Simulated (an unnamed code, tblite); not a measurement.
Isomers of Li₃H₅⁺ (doublet), found by a short tight-binding search and relaxed with PBE0-D4/def2-TZVP in the unnamed code.

The xTB rows come from tblite. LC-ωPBE has ω = 0.4 bohr⁻¹. Correlated methods freeze no core orbitals; core or outer-core shells of Li are correlated, in sets that lack core-valence functions.

Other spin states were run for one of them alone.

A:

Cartesian coordinates in Å:
```
Li 0.434 -0.869 0.537
Li 1.746 -3.623 1.775
Li -0.864 1.851 -0.769
H -1.618 3.151 -2.198
H 0.843 -2.626 0.734
H 1.383 -1.968 1.624
H -0.223 0.513 -0.122
H -1.700 3.571 -1.580
```

B:

```xyz
8

Li   -2.914    0.820   -0.680
Li    0.533   -0.708    0.254
Li    0.616    2.188   -0.435
H    -1.299    0.363   -0.309
H     1.279    0.750    0.031
H     1.850   -2.169    0.847
H    -1.284    1.336   -0.535
H     1.219   -2.578    0.827
```

Estimate their order by electronic energy at CCSD(T)/def2-TZVPP, counted from the lowest.

A (0.0) < B (17.3), in kJ/mol.

Do the other levels pick the same lowest one?

All that were run do. Energies above each level's lowest (kJ/mol):

```json
{"level": "GFN1-xTB", "A": "0.0", "B": "53.6"}
{"level": "GFN2-xTB", "A": "0.0", "B": "50.9"}
{"level": "HF/def2-TZVPP", "A": "0.0", "B": "23.4"}
{"level": "PBE-D4/def2-TZVP", "A": "0.0", "B": "8.9"}
{"level": "r2SCAN-D4/def2-TZVP", "A": "0.0", "B": "10.8"}
{"level": "PBE0-D4/def2-TZVP", "A": "0.0", "B": "11.2"}
{"level": "BHLYP-D4/def2-TZVP", "A": "0.0", "B": "18.0"}
{"level": "LC-ωPBE/def2-TZVP", "A": "0.0", "B": "19.8"}
{"level": "MP2/def2-TZVPP", "A": "0.0", "B": "16.3"}
{"level": "CCSD/def2-TZVPP", "A": "0.0", "B": "18.1"}
{"level": "CCSD(T)/def2-TZVPP", "A": "0.0", "B": "17.3"}
```
Point groups (tolerance 0.1 Å): A not assigned, B Cs. Lower isomers may exist.

Cost: timed runs behind this (inputs of 8 atoms), on Intel Xeon at 2.5 GHz. For example: BHLYP-D4/def2-TZVP single point in the unnamed code (2 runs), 1.4 to 1.6 s each on 4 threads; PBE0-D4/def2-TZVP single point in the unnamed code (2 runs), 1.5 to 2.4 s each on 4 threads; CCSD(T)/def2-TZVPP single point in the unnamed code (2 runs), 15 to 17 s each on 4 threads. Each time covers all that its run computed. The hosts were shared, so the times are rough. The unnamed code was a development build.
